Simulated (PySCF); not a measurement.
**Two probes of the same atoms: core binding energy and nuclear shielding**

C3H5OS (charge -1).
Bonds: C1–C2 (double), C2–S3, C2–C4, C4–O5. Hydrogens: H6, H7 on C1; H8, H9 on C4; H10 on O5.

Binding energies: delta-SCF UKS SCAN, pcX-2 on the ionised atom, pcseg-1 elsewhere, spin-free X2C in PySCF. Shieldings: GIAO PBE0/pcSseg-1, non-relativistic, same geometry.

| atom | C 1s (eV) |
| --- | --- |
| C1 | 284.45 |
| C2 | 285.86 |
| C4 | 287.37 |

What are the absolute isotropic shieldings of these atoms?

```json
{"atom": "C1", "environment": "carbon bonded to C and 2 H", "C 1s (eV)": "284.45", "isotropic shielding (ppm)": "96.1"}
{"atom": "C2", "environment": "fully substituted alkene carbon", "C 1s (eV)": "285.86", "isotropic shielding (ppm)": "1.8"}
{"atom": "C4", "environment": "carbinol carbon (C–OH)", "C 1s (eV)": "287.37", "isotropic shielding (ppm)": "120.3"}
```

Among the listed atoms, is the one with the highest binding energy also the least shielded?

No. The highest binding energy is at C4 (287.37 eV, shielding 120.3 ppm), the lowest shielding at C2 (1.8 ppm, 285.86 eV).

By binding energy: C1 < C2 < C4. By shielding: C2 < C1 < C4.

The unrestricted hole states depart most from a pure doublet (⟨S²⟩ = 0.75; over 0.85 named) for C 1s of C2 (0.95), which makes this value less certain. The species carries charge -1, so core ionisation leaves a neutral species. The basis sets have no added diffuse functions. Isolated species at its PBE0-D3(BJ)/def2-SVP geometry (one conformer only). The geometry's basis has no diffuse functions, a weakness for an anion.

Conformer computed: `[CH2:1]=[C:2]([S-:3])[CH2:4][OH:5]`: C1–C2–C4–O5 -177°, H–O5–C4–C2 -2°.

Of two timed runs behind this (inputs of 10 atoms), the shorter needed 6.1 s of wall time and the longer 26 s, on one thread (processor not recorded). Among them: PBE0/pcSseg-1 NMR shielding, 6.1 s.
